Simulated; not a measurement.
# Structure optimisation: protactinium, body-centred tetragonal

Level of theory: DFT, LDA (PW92), plane waves (420 eV) with PAW, scalar-relativistic. The PAW files were generated under PBE, with cores re-solved for the functional.

k-point mesh 12×12×11, Fermi-Dirac smearing 0.1 eV, no spin polarisation. The volume is held at 103.0 % of the element's usual volume; shape and atoms relax.

Starting structure:

```yaml
crystal:
  lattice:
    - [-1.9818867449, 1.9818867449, 1.6349934471]
    - [1.9818867449, -1.9818867449, 1.6349934471]
    - [1.9818867449, 1.9818867449, -1.6349934471]
  atoms:
    - { symbol: Pa, position: [0.0, 0.0, 0.0] }
hamiltonian:
  xc: lda
  pseudopotentials:
    kind: paw
    paw:
      Pa: "pseudopotentials/Pa.paw"
basis:
  ecutwfc: 420
  fft_grid_basis: typed
kpoints:
  mp_grid: { grid: [12, 12, 11], shift: [0, 0, 0] }
magnetization:
  spin_polarized: false
scf:
  occupations: { method: fermi_dirac, width: 0.1 }
relax:
  max_steps: 60
  f_tol: 0.01
  cell: { fix: [volume] }
```

Question: What cell and pressure does it end with?

Answer: C2/m (spin ignored) with a = 3.993 Å, c = 3.223 Å (c/a = 0.807), at -10.1 GPa.

Question: How much energy does the relaxation gain?

Answer: 3.7 meV per atom.

Path of the relaxation (the plane waves are chosen anew near the end, which can shift the energy a little):

```
step  E − E(final) (meV/atom)  V (Å³/atom)  P (GPa)  max force (eV/Å)
   0                     3.66       25.688   -10.11             0.000
   1                     0.64       25.688   -10.07             0.000
   2                    -0.02       25.688   -10.10             0.000
   3                     0.00       25.688   -10.10             0.000
```

The k-point mesh keeps fewer symmetry operations than the starting structure has, so the cell can leave it.

The run behind this needed 15 s of wall time on 4 threads (processor not recorded). The program was a development build.
